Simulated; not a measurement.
Input:

Input:
```yaml
crystal:
  periodic: [false, false, false]
  atoms:
    - {symbol: C, position_ang: [-0.18304254, 0.00476490, 0.95552267]}
    - {symbol: Cl, position_ang: [0.02009756, 1.53307264, -0.21289176]}
    - {symbol: Cl, position_ang: [-0.00577673, -1.53459387, -0.20255081]}
    - {symbol: H, position_ang: [0.85480124, -0.00272854, 1.32938764]}
basis:
  gaussian:
    orbitals: def2-TZVPD
hamiltonian:
  xc: {name: HSE06}
total_charge: -1
output: {forces: true}
```

What final total energy does it print?

-958.76421 Eh (HSE06/def2-TZVPD). The basis has 138 functions.
